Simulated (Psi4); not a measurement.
# O2 (SMILES O=O): UPBE/def2-TZVPD (sweep point 7)

Aim: the vertical ionisation energy of O2 at UPBE/def2-TZVPD (sweep point 7), from 2 runs. 

Program for the calculation: Psi4 1.11.

4 further runs of the same task are left out: 4 set aside as unsound or not needed.

### 1 The system as given

O2 has 2 atoms, charge 0, and is taken as a triplet. As SMILES, `O=O`. The coordinates come from a GFN2-xTB relaxation.

Bond lengths: O1–O2 1.210 Å.

### 2 A single-point energy at UPBE/def2-TZVPD (sweep point 7)

o2.py reads:

```python
import psi4

psi4.set_memory(1600000000)
psi4.set_num_threads(1)
psi4.set_output_file('o2.out', False)

geom = psi4.geometry("""
0 3
O      0.97685613    -0.31603780     0.50313958
O     -0.97685613     0.31603780    -0.50313958
units au
symmetry c1
""")

psi4.set_options({
    'basis': 'def2-TZVPD',
    'reference': 'uks',
    'puream': True,
    'scf_type': 'pk',
    'dft_radial_points': 150,
    'dft_spherical_points': 974,
    'maxiter': 150,
})

result, w = psi4.energy('pbe', return_wfn=True)
print(f'total energy {result:.8f} hartree = {result * 27.211386:.5f} eV')
```

Command:

```bash
$ python o2.py
```

o2.out (excerpt; [...] marks lines left out):

```text
[...]
  Running in c1 symmetry.
[...]
  Nuclear repulsion =   27.987630427800006
[...]
  Multiplicity = 3
[...]
  Nalpha       = 9
  Nbeta        = 7
[...]
    Number of basis functions: 80
[...]
   @UKS iter   1:  -150.22230835340270   -2.59865e-01   3.58856e-03 DIIS/ADIIS
[...]
   @UKS iter   6:  -150.25006708608350   -6.25356e-08   5.77562e-07 DIIS
[...]
   @S^2 Observed:                2.004568411E+00
[...]
    Orbital Energies [Eh]
    ---------------------
    Alpha Occupied:
       1A    -18.904631     2A    -18.904610     3A     -1.208316
       4A     -0.753852     5A     -0.498555     6A     -0.497466
       7A     -0.497466     8A     -0.251316     9A     -0.251316
    Alpha Virtual:
      10A      0.031670    11A      0.035217    12A      0.061121
      13A      0.061121    14A      0.109883    15A      0.115389
      16A      0.115389    17A      0.146370    18A      0.253032
      19A      0.285078    20A      0.285078    21A      0.386670
      22A      0.433749    23A      0.435901    24A      0.435901
      25A      0.440874    26A      0.440874    27A      0.458816
[...]
  @UKS Final Energy:  -150.25006708608350
   => Energetics <=
    Nuclear Repulsion Energy =             27.9876304278000063
    One-Electron Energy =                -261.7155159058830804
    Two-Electron Energy =                 100.3631216692195096
    DFT Exchange-Correlation Energy =     -16.8853032772199505
    Empirical Dispersion Energy =           0.0000000000000000
    VV10 Nonlocal Energy =                  0.0000000000000000
    Total Energy =                       -150.2500670860835044
[...]
 Multipole Moments:
 ------------------------------------------------------------------------------------
     Multipole            Electronic (a.u.)      Nuclear  (a.u.)        Total (a.u.)
 ------------------------------------------------------------------------------------
 L = 1.  Multiply by 2.5417464519 to convert [e a0] to [Debye]
 Dipole X            :         -0.0000000            0.0000000           -0.0000000
 Dipole Y            :         -0.0000000            0.0000000           -0.0000000
 Dipole Z            :          0.0000000            0.0000000            0.0000000
 Magnitude           :                                                    0.0000000
[...]
```

On the terminal:

```text
total energy -150.25006709 hartree = -4088.51257 eV
```

It took 11 s on 1 thread of AMD EPYC 7B13 (Zen 3), shared host; peak memory 0.91 GiB.

### 3 The doublet cation, same level

o2.py reads:

```python
import psi4

psi4.set_memory(1600000000)
psi4.set_num_threads(1)
psi4.set_output_file('o2.out', False)

mol = psi4.geometry("""
1 2
O      0.97685613    -0.31603780     0.50313958
O     -0.97685613     0.31603780    -0.50313958
units bohr
symmetry c1
""")

psi4.set_options({
    'basis': 'def2-TZVPD',
    'reference': 'uks',
    'puream': True,
    'scf_type': 'pk',
    'dft_radial_points': 150,
    'dft_spherical_points': 974,
    'maxiter': 150,
})

e, wfn = psi4.energy('pbe', molecule=mol, return_wfn=True)
print(f'pbe energy: {e:.10f} Eh')
```

Command:

```bash
$ python o2.py
```

o2.out (excerpt; [...] marks lines left out):

```text
[...]
  Running in c1 symmetry.
[...]
  Nuclear repulsion =   27.987630427800006
[...]
  Multiplicity = 2
[...]
  Nalpha       = 8
  Nbeta        = 7
[...]
    Number of basis functions: 80
[...]
   @UKS iter   1:  -149.76927725251466    1.93166e-01   2.56452e-03 DIIS/ADIIS
[...]
   @UKS iter   6:  -149.78817606176824   -1.75292e-07   1.93930e-07 DIIS
[...]
   @S^2 Observed:                7.514965050E-01
[...]
    Orbital Energies [Eh]
    ---------------------
    Alpha Occupied:
       1A    -19.420471     2A    -19.420447     3A     -1.666638
       4A     -1.186361     5A     -0.933315     6A     -0.933159
       7A     -0.929401     8A     -0.688528
    Alpha Virtual:
       9A     -0.678846    10A     -0.299813    11A     -0.201734
      12A     -0.139141    13A     -0.138956    14A     -0.120928
      15A     -0.074342    16A     -0.053840    17A     -0.051761
      18A      0.010783    19A      0.011241    20A      0.050985
      21A      0.154070    22A      0.181628    23A      0.183604
      24A      0.201045    25A      0.206140    26A      0.208314
[...]
  @UKS Final Energy:  -149.78817606176824
   => Energetics <=
    Nuclear Repulsion Energy =             27.9876304278000063
    One-Electron Energy =                -254.3333670303088923
    Two-Electron Energy =                  92.9598520989308810
    DFT Exchange-Correlation Energy =     -16.4022915581902602
    Empirical Dispersion Energy =           0.0000000000000000
    VV10 Nonlocal Energy =                  0.0000000000000000
    Total Energy =                       -149.7881760617682403
[...]
 Multipole Moments:
 ------------------------------------------------------------------------------------
     Multipole            Electronic (a.u.)      Nuclear  (a.u.)        Total (a.u.)
 ------------------------------------------------------------------------------------
 L = 1.  Multiply by 2.5417464519 to convert [e a0] to [Debye]
 Dipole X            :         -0.0000000            0.0000000           -0.0000000
 Dipole Y            :         -0.0000000            0.0000000           -0.0000000
 Dipole Z            :          0.0000000            0.0000000            0.0000000
 Magnitude           :                                                    0.0000000
[...]
```

On the terminal:

```text
pbe energy: -149.7881760618 Eh
```

It took 11 s on 1 thread of AMD EPYC 7B13 (Zen 3), shared host; peak memory 0.91 GiB.

### 4 Outcome

At UPBE/def2-TZVPD (sweep point 7):

| quantity | value |
| --- | --- |
| triplet O2: total energy | -150.25007 Eh |
| triplet O2: dipole moment | 0.00 D |
| triplet O2: HOMO energy (highest over α and β) | -6.84 eV |
| triplet O2: LUMO energy (lowest over α and β) | -4.53 eV |
| triplet O2: ⟨S²⟩ | 2.005 |
| doublet cation: total energy | -149.78818 Eh |
| doublet cation: HOMO energy (highest over α and β) | -18.74 eV |
| doublet cation: LUMO energy (lowest over α and β) | -18.47 eV |
| doublet cation: ⟨S²⟩ | 0.751 |
| vertical ionisation energy (to the doublet cation) | 12.569 eV |

Removing an electron at fixed nuclei costs 12.57 eV (290 kcal/mol).
